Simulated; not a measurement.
Starting geometry of a relaxation: Formaldehyde (intended: SMILES C=O), all coordinates scaled by 0.88.

```xyz
4

C      0.0004    -0.0011    -0.0004
O      1.0275    -0.2161     0.0049
H     -0.6833    -0.6894    -0.0094
H     -0.3445     0.9067     0.0048
```
Charge 0, spin multiplicity 1.

Method: frozen-core CCSD(T)/def2-TZVP, restricted.

After 7 energy evaluations the energy has fallen by 2.43 eV and the intended bonds are there. The end point (C2v): minimum.

Final geometry:
```xyz
4

C     -0.0105     0.0023    -0.0001
O      1.1727    -0.2479     0.0054
H     -0.7753    -0.7962    -0.0109
H     -0.3868     1.0420     0.0055
```

Bonds are judged by distance (1.2 times the sum of covalent radii, 1.32 for bridging hydrogen, 1.5 where pieces are held stiffly; atoms across a flat four-ring of two O, N, S or halogen bridges, and doubly bridged s-block atoms, are not joined).
